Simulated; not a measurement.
`C=NC(C)(N)F` and `CC(N)(F)C=O` differ in one atom or group.

PBE0-D4/def2-TZVP geometries, multiplicity 1. Each molecule was computed in one conformer, which needn't be the lowest.

| property | `C=NC(C)(N)F` |
| --- | --- |
| HOMO energy (B3LYP/def2-TZVPP) / eV | -7.43 |
| LUMO energy (PBE0/def2-TZVPP) / eV | -0.56 |
| HOMO energy (PBE0/def2-TZVPP) / eV | -7.67 |
| LUMO energy (PBE/def2-TZVPP) / eV | -1.66 |
| HOMO energy (ωB97M-V/def2-TZVPP) / eV | -10.08 |
| size of the dipole moment (PBE/def2-TZVPP) / D | 1.26 |

**Question.** Give the same properties after the change, and the shifts. (Estimate.)

**Answer.** The calculation gave: 
```tsv
property	`CC(N)(F)C=O`	shift
HOMO energy (B3LYP/def2-TZVPP) / eV	-7.42	0.01
LUMO energy (PBE0/def2-TZVPP) / eV	-0.99	-0.43
HOMO energy (PBE0/def2-TZVPP) / eV	-7.62	0.05
LUMO energy (PBE/def2-TZVPP) / eV	-2.19	-0.53
HOMO energy (ωB97M-V/def2-TZVPP) / eV	-10.03	0.05
size of the dipole moment (PBE/def2-TZVPP) / D	3.25	1.99
```

With PBE0 the HOMO rises by 0.05 eV and the LUMO falls by 0.43 eV, so the gap narrows by about 0.48 eV. PBE moves the HOMO by 0.17 eV and ωB97M-V by 0.05 eV. Dipoles are sizes alone; their direction can turn.

B3LYP here is the variant with VWN-RPA as its local correlation; programs differ in this.

Positive LUMOs are unbound, so they and the gaps depend on the basis.

Wall times of runs on species here (12 to 13 atoms): PBE0-D4/def2-TZVPP single point (2 runs), 3.2 to 3.8 s each; wB97M-V/def2-TZVPP single point (2 runs), 12 to 14 s each; PBE0-D4/def2-TZVP relaxation (2 runs), 54 to 66 s each. They ran on 4 threads of Arm Neoverse V1 or Arm Neoverse V2. The hosts were shared with other jobs. The program was a development build.
